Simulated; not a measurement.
The input, for the program:

```yaml
crystal:
  periodic: [false, false, false]
  atoms:
    - {symbol: Si, position_ang: [0.000000, 0.000000, 0.000000]}
    - {symbol: B, position_ang: [0.000000, 0.000000, 1.853300]}
basis:
  gaussian: {orbitals: x2c-TZVPPall}
magnetization: {spin_polarized: false, initial_magnetization: 3}
correlation: {active_space: {ras: {orbitals: [2, 3, 62], electrons: 7, max_holes: 2, max_particles: 2}, fixed_orbitals: true}}
```

```sh
$ dft run in.yaml --threads 1 --pin off --events-out ev --progress --plain --max-ram 2393MiB
```

Log:

```
442 factors; integrals over basis functions are off by at most 1.2e-3 eV
mean field evaluation 1: about -8545.5878 eV, gradient 6.8e0 eV
mean field evaluation 2: about -8545.5906 eV, gradient 6.8e0 eV
mean field evaluation 4: about -8546.3067 eV, gradient 2.2e0 eV
mean field evaluation 8: about -8546.5285 eV, gradient 5.3e-1 eV
mean field evaluation 16: about -8540.8702 eV, gradient 8.4e0 eV
mean field evaluation 32: about -8543.8408 eV, gradient 6.1e0 eV
mean field -8546.53782458 eV, -314.0794720019 hartree, gradient 7.5e-6 eV, S^2 3.750000; 5 other end points of the search recorded, 0 dependent functions left out
reference -8546.53782458 eV, -314.0794720019 hartree; 11, 8 occupied and 62, 65 virtual orbitals, 442 factors
state -8550.74183111 eV, -314.2339663924 hartree
Total energy: -8550.74183111 eV, -314.2339663924 hartree
Relativity: scalar
```

Natural occupations: 1.9525 1.9116 0.9965 0.9780 0.9780 0.0402 0.0402 0.0228 0.0092 0.0092 0.0088 0.0083 0.0083 0.0054 0.0047 0.0043 0.0043 0.0027 0.0023 0.0023 0.0015 0.0015 0.0008 0.0005.

Ran on 1 thread of Intel Xeon, shared host: 38 s wall, 0.18 GiB peak host memory.
